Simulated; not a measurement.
Ideal-gas functions of AlBClH₃ (`[AlH2][BH]Cl`) at 800 K and 1 bar, from a frequency run at PBE0-D4/def2-TZVP.

Molar mass 76.27 g/mol, point group Cs (symmetry number 1), electronic degeneracy 1, moments of inertia 17.646, 186.338, 196.421 u Å². Harmonic wavenumbers (cm⁻¹, unscaled): 119, 122, 341, 496, 599, 708, 765, 832, 1035, 1905, 1911, 2605.

Use S(trans) = R[1.5 ln M + 2.5 ln T − 1.1517]; rotational temperatures θ = 24.2544 K / I; S(rot) = R[ln(√π/σ · √(T³/θAθBθC)) + 1.5]; for each mode x = 1.438777 ν̃/T, S = R[x/(eˣ − 1) − ln(1 − e⁻ˣ)] and H = RT x/(eˣ − 1); 1 cm⁻¹ = 0.0119627 kJ/mol; R = 8.31446 J/(mol·K).

Q: By hand: the entropy, in J/(mol·K).

A: Translation 183.4. Rotation: θ = 1.3745, 0.1302, 0.1235 K, giving 116.4. Vibration, mode by mode: 21.15, 20.94, 12.51, 9.53, 8.09, 6.85, 6.29, 5.70, 4.25, 1.23, 1.22, 0.44, in all 98.2. Electronic 0.0. Sum 398.0 J/(mol·K).

Q: By hand: H − E and G − E in kJ/mol, counted from the electronic energy.

A: Zero-point energy ½ × 11438 × 0.0119627 = 68.4; thermal vibration 37.9; translation, rotation and pV give 4 RT = 26.6. H − E = 132.9 kJ/mol, and G − E = 132.9 − 800 × 398.0/1000 = -185.5 kJ/mol.

Vibration gives 25 % of the entropy, 42.1 J/(mol·K) of it from the modes under 150 cm⁻¹: soft modes count most, and the harmonic formula is weakest for them.

Wall times of runs on this molecule (6 atoms): PBE0-D4/def2-TZVP relaxation, 15 s; PBE0-D4/def2-TZVP vibrational analysis, 46 s. They ran on 2 threads of Arm Neoverse V1. The hosts were shared, and the program was a development build.
